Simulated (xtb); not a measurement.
# GFN0-xTB run of C2H6Si (SiMe2)

Aim: the vertical singlet–triplet gap of C2H6Si (SiMe2) at GFN0-xTB, from 2 runs. 

The calculation is run with xtb 6.7.1.

12 further runs of the same task are left out: 12 set aside as unsound or not needed.

## 1. The system as given

C2H6Si has 9 atoms, charge 0, and is taken as a singlet. SMILES: `C[Si]C`. The shape is that of a GFN2-xTB optimisation.

Bond lengths: Si1–C2 1.926 Å, Si1–C6 1.926 Å, C2–H3 1.091 Å, C2–H4 1.091 Å, C2–H5 1.088 Å, C6–H7 1.091 Å, C6–H8 1.091 Å, C6–H9 1.088 Å. Some angles: C2–Si1–C6 98.8°, Si1–C2–H3 111.3°, Si1–C2–H4 111.6°, Si1–C2–H5 111.8°, Si1–C6–H7 111.2°, Si1–C6–H8 111.7°, Si1–C6–H9 111.7°, H3–C2–H4 107.4°, H3–C2–H5 107.2°, H4–C2–H5 107.3°.

## 2. Energy and gradient at GFN0-xTB

Contents of geom.xyz:

```xyz
9

Si    -0.00134000     0.01145000    -1.28874000
C      1.46187000    -0.01591000    -0.03686000
H      1.44530000    -0.92037000     0.57230000
H      1.42398000     0.83626000     0.64274000
H      2.42599000     0.01541000    -0.54103000
C     -1.46192000     0.01587000    -0.03336000
H     -1.45522000     0.91955000     0.57705000
H     -1.41268000    -0.83671000     0.64478000
H     -2.42597000    -0.02556000    -0.53687000
```

Command:

```console
$ xtb --gfn 0 --grad -- geom.xyz | tee xtb.out
```

Output (excerpt; [...] marks lines left out):

```text
* xtb version 6.7.1
[...]
          :  # basis functions                  30          :
[...]
          :  # electrons                        18          :
[...]
 Zeroth order Hamiltonian       ...        0 min,  0.000 sec ( 11.619%)
[...]
         ::                     SUMMARY                     ::
         :::::::::::::::::::::::::::::::::::::::::::::::::::::
         :: total energy              -9.276097509230 Eh    ::
         :: gradient norm              0.020091044590 Eh/a0 ::
         :: HOMO-LUMO gap              1.465026765199 eV    ::
         ::.................................................::
         :: H0 energy                 -9.351917757669 Eh    ::
         :: repulsion energy           0.135050437236 Eh    ::
         :: electrostat energy        -0.057487218042 Eh    ::
         :: -> Gsolv                   0.000000000000 Eh    ::
         ::    -> Gsasa                0.000000000000 Eh    ::
         ::    -> Gshift               0.000000000000 Eh    ::
         :: dispersion energy         -0.001742970755 Eh    ::
         :: short-range corr.          0.000000000000 Eh    ::
         :: add. restraining           0.000000000000 Eh    ::
         :: total charge              -0.000000000000 e     ::
         :::::::::::::::::::::::::::::::::::::::::::::::::::::
[...]
         9        2.0000           -0.3608848              -9.8202 (HOMO)
        10                         -0.3070460              -8.3551 (LUMO)
[...]
     #   Z          covCN         q      C6AA      α(0)
     1  14 Si       1.741     0.477   209.196    30.016
     2   6 C        3.644    -0.694    43.578     9.592
     3   1 H        0.924     0.157     1.344     1.813
     4   1 H        0.924     0.159     1.333     1.805
     5   1 H        0.925     0.140     1.464     1.892
     6   6 C        3.644    -0.694    43.582     9.592
     7   1 H        0.924     0.157     1.346     1.814
     8   1 H        0.924     0.159     1.330     1.804
     9   1 H        0.925     0.140     1.464     1.892
[...]
     #   Z sym  total        # sym  WBO       # sym  WBO       # sym  WBO
 ---------------------------------------------------------------------------
     1  14 Si   2.279 --     2 C    1.032     6 C    1.032
     2   6 C    3.910 --     1 Si   1.032     5 H    0.956     4 H    0.950
                             3 H    0.950
     3   1 H    0.984 --     2 C    0.950
     4   1 H    0.983 --     2 C    0.950
     5   1 H    0.993 --     2 C    0.956
     6   6 C    3.910 --     1 Si   1.032     9 H    0.956     8 H    0.950
                             7 H    0.950
     7   1 H    0.984 --     6 C    0.950
     8   1 H    0.983 --     6 C    0.950
     9   1 H    0.993 --     6 C    0.956
 ---------------------------------------------------------------------------
[...]
          | TOTAL ENERGY               -9.276097509230 Eh   |
          | GRADIENT NORM               0.020091044590 Eh/α |
          | HOMO-LUMO GAP               1.465026765199 eV   |
           -------------------------------------------------
[...]
```

Standard error:

```text
normal termination of xtb
```

Wall time 0.038 s (1 thread of Intel Xeon Platinum 8259CL at 2.50GHz (Skylake/Cascade Lake), shared host).

## 3. The triplet at the same level

Contents of geom.xyz:

```xyz
9

Si    -0.00134     0.01145    -1.28874
C      1.46187    -0.01591    -0.03686
H      1.44530    -0.92037     0.57230
H      1.42398     0.83626     0.64274
H      2.42599     0.01541    -0.54103
C     -1.46192     0.01587    -0.03336
H     -1.45522     0.91955     0.57705
H     -1.41268    -0.83671     0.64478
H     -2.42597    -0.02556    -0.53687
```

Command:

```console
$ xtb geom.xyz -u 2 --gfn0 --grad > run.log 2> xtb.err
```

Output (excerpt; [...] marks lines left out):

```text
* xtb version 6.7.1
[...]
          :  # basis functions                  30          :
[...]
          :  # electrons                        18          :
[...]
 Zeroth order Hamiltonian       ...        0 min,  0.000 sec ( 10.918%)
[...]
         ::                     SUMMARY                     ::
         :::::::::::::::::::::::::::::::::::::::::::::::::::::
         :: total energy              -9.222258766273 Eh    ::
         :: gradient norm              0.032978883125 Eh/a0 ::
         :: HOMO-LUMO gap              2.199533746582 eV    ::
         ::.................................................::
         :: H0 energy                 -9.298079014712 Eh    ::
         :: repulsion energy           0.135050437236 Eh    ::
         :: electrostat energy        -0.057487218042 Eh    ::
         :: -> Gsolv                   0.000000000000 Eh    ::
         ::    -> Gsasa                0.000000000000 Eh    ::
         ::    -> Gshift               0.000000000000 Eh    ::
         :: dispersion energy         -0.001742970755 Eh    ::
         :: short-range corr.          0.000000000000 Eh    ::
         :: add. restraining           0.000000000000 Eh    ::
         :: total charge              -0.000000000000 e     ::
         :::::::::::::::::::::::::::::::::::::::::::::::::::::
[...]
        10        1.0000           -0.3070460              -8.3551 (HOMO)
        11                         -0.2262146              -6.1556 (LUMO)
[...]
     #   Z          covCN         q      C6AA      α(0)
     1  14 Si       1.741     0.477   209.196    30.016
     2   6 C        3.644    -0.694    43.578     9.592
     3   1 H        0.924     0.157     1.344     1.813
     4   1 H        0.924     0.159     1.333     1.805
     5   1 H        0.925     0.140     1.464     1.892
     6   6 C        3.644    -0.694    43.582     9.592
     7   1 H        0.924     0.157     1.346     1.814
     8   1 H        0.924     0.159     1.330     1.804
     9   1 H        0.925     0.140     1.464     1.892
[...]
          | TOTAL ENERGY               -9.222258766273 Eh   |
          | GRADIENT NORM               0.032978883125 Eh/α |
          | HOMO-LUMO GAP               2.199533746582 eV   |
           -------------------------------------------------
[...]
```

Standard error:

```text
normal termination of xtb
```

Run time: 0.038 s. Hardware: 1 thread of Intel Xeon Platinum 8259CL at 2.50GHz (Skylake/Cascade Lake), shared host.

## 4. Results

At GFN0-xTB:

```
                                        quantity         value
                           singlet: total energy   -9.27610 Eh
                          singlet: dipole moment        0.17 D
                            singlet: HOMO energy      -9.82 eV
                            singlet: LUMO energy      -8.36 eV
                          singlet: HOMO–LUMO gap       1.47 eV
                      singlet: dispersion energy  -4.58 kJ/mol
               singlet: largest force on an atom    0.860 eV/Å
         singlet: mean polarisability (D4 model)    60.2 bohr³
                           triplet: total energy   -9.22226 Eh
                          triplet: dipole moment        0.47 D
            triplet: HOMO energy (partly filled)      -8.36 eV
                            triplet: LUMO energy      -6.16 eV
                      triplet: dispersion energy  -4.58 kJ/mol
               triplet: largest force on an atom    1.478 eV/Å
         triplet: mean polarisability (D4 model)    60.2 bohr³
vertical energy of the triplet above the singlet      1.465 eV
```

In words: The method runs without spin polarisation, so open shells lack the exchange term that lowers high spin: such gaps come out too high and can have the wrong sign. The largest force (singlet) is 0.86 eV/Å: the shape isn't a stationary point for this species at this level. At this shape the triplet lies 1.47 eV (34 kcal/mol) above the singlet.
